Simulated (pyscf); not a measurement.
Optimised with ωB97X-D3(BJ)/def2-SVP in PySCF.

### Question
For the elementary gas-phase step H₃Si–AsH–GaH₂ + hydrogen (H₂) → H₃Si–AsH₂ + gallane (GaH₃) (singlet surface; As–Ga, H–H broken, As–H, Ga–H formed), what barrier and reaction energy does ωB97M-D3(BJ)/def2-TZVP give, measured from the separated reactants?

### Answer
ΔE‡ = 121.9 kJ/mol, ΔE = +47.0 kJ/mol. Zero-point energy shifts the barrier by +9.5 kJ/mol. It is a four-centre exchange, with an imaginary mode of 1267i cm⁻¹. On the product side the descent ends in a complex, 27.4 kJ/mol under the separated species and 78.2 kJ/mol under the saddle at ωB97X-D3(BJ)/def2-TZVP. At the saddle there is also a short Ga–H contact that neither side keeps. H₃Si–AsH–GaH₂ is sharply bent at As, which brings Ga and Si into close contact. One saddle was located; it need not be the lowest between these sides. Elements up to Kr have no core potential and no relativistic terms here.
